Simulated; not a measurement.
Solid ammonia was calculated with LDA (PAW).

Numerical settings: plane-wave cutoff 520 eV, 8×8×8 k mesh, Fermi–Dirac smearing 0.01 eV, scalar-relativistic PAW data made under PBE.

Shape and atoms are relaxed at each volume.

The direct gap at Γ against volume; x = 100 ln(V/6.618 Å³). One gap is withheld.

```csv
V (Å³/atom),x,gap (eV)
6.353,-4.09,?
6.485,-2.03,4.644
6.618,0.00,4.566
6.750,1.97,4.494
6.882,3.91,4.426
```

**Question.** Fit a straight line to the rows shown, give the volume deformation potential and predict the withheld gap.

**Answer.** Means of the 4 rows: x̄ = 0.963, ȳ = 4.5325 eV. Σ(x − x̄)(y − ȳ) = -0.7186 and Σ(x − x̄)² = 19.584, so the slope is -0.0367 eV per unit of x, and dE_g/d ln V = -3.7 eV. At x = -4.09: 4.5325 + (-0.0367) × (-4.09 − (0.963)) = 4.718 eV. The run gives 4.727 eV, 0.009 eV above the line, as the curve bends the same way over all rows.

Note: the bulk modulus comes from volumes at which shape and atoms were relaxed.
